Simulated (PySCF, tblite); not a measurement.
Isomers of C5H7O (doublet state), one GFN2-xTB conformer each. Single-point energies are computed at B3LYP/pcH-1 (PySCF, gas phase, no added dispersion term), electronic only. GFN2-xTB treats the open shell by occupation alone, and not every SCF solution was tested for stability.

```csv
SMILES,GFN2-xTB relative energy (kcal/mol)
CO[C@@]1(C)[C]=C1,72.4
C[C]1CC=CO1,0.0
[CH2]OC1(C)C=C1,63.1
[CH2]C(=O)C1CC1,19.7
```

Conformers: `[CH3:1][O:2][C@@:3]1([CH3:4])[C:5]=[CH:6]1` (doublet state) with C1–O2–C3–C4 -26°; `[CH2:1][O:2][C:3]1([CH3:4])[CH:5]=[CH:6]1` (doublet state) with H–C1–O2–C3 -171° and -18°, C1–O2–C3–C4 179°; `[CH2:1][C:2](=[O:3])[CH:4]1[CH2:5][CH2:6]1` (doublet state) with H–C1–C2–O3 0° and 180°, C1–C2–C4–C5 146°.

Q: What does B3LYP/pcH-1 give for the same structures?

A: 
```json
{"SMILES": "C[C]1CC=CO1", "B3LYP/pcH-1 E (Eh)": "-269.90774", "B3LYP/pcH-1 (kcal/mol)": "0.0", "GFN2-xTB (kcal/mol)": "0.0", "point group": "C1"}
{"SMILES": "[CH2]C(=O)C1CC1", "B3LYP/pcH-1 E (Eh)": "-269.90700", "B3LYP/pcH-1 (kcal/mol)": "0.5", "GFN2-xTB (kcal/mol)": "19.7", "point group": "Cs"}
{"SMILES": "[CH2]OC1(C)C=C1", "B3LYP/pcH-1 E (Eh)": "-269.82221", "B3LYP/pcH-1 (kcal/mol)": "53.7", "GFN2-xTB (kcal/mol)": "63.1", "point group": "–"}
{"SMILES": "CO[C@@]1(C)[C]=C1", "B3LYP/pcH-1 E (Eh)": "-269.80517", "B3LYP/pcH-1 (kcal/mol)": "64.4", "GFN2-xTB (kcal/mol)": "72.4", "point group": "C1"}
```

Both levels put the same isomer lowest; measured from each level's own lowest isomer, the values differ by up to 19.2 kcal/mol ([CH2]C(=O)C1CC1: 19.7 against 0.5). As drawn, the highest has a three-membered ring, which the lowest lacks. Neighbours under 5.0 kcal/mol apart (C[C]1CC=CO1 and [CH2]C(=O)C1CC1) can change places with a better method, another conformer or zero-point energy.

Q: What happens when harmonic zero-point energies from GFN2-xTB frequencies are added?

A: 
```
           SMILES  ZPE (kcal/mol)  electronic (kcal/mol)  with ZPE (kcal/mol)
      C[C]1CC=CO1            65.1                    0.0                  0.3
  [CH2]C(=O)C1CC1            64.4                    0.5                  0.0
  [CH2]OC1(C)C=C1            62.6                   53.7                 51.4
CO[C@@]1(C)[C]=C1            63.8                   64.4                 63.4
```

The zero-point energies span 2.5 kcal/mol. [CH2]C(=O)C1CC1 becomes the lowest.

Q: As an exercise, what shares would exp(−E/RT) give at 500 K from these electronic energies alone (no entropy, no degeneracies)?

A: RT = 0.994 kcal/mol: C[C]1CC=CO1 61.6 %, [CH2]C(=O)C1CC1 38.4 %, [CH2]OC1(C)C=C1 under 0.1 %, CO[C@@]1(C)[C]=C1 under 0.1 %.

Wall time of the runs with 13 atoms in the input: PySCF (4 runs), 27 to 33 s each. They ran on one thread of Arm Neoverse V1 or Arm Neoverse V2. The times give a sense of scale. The hosts were shared with other jobs, which can slow a run.
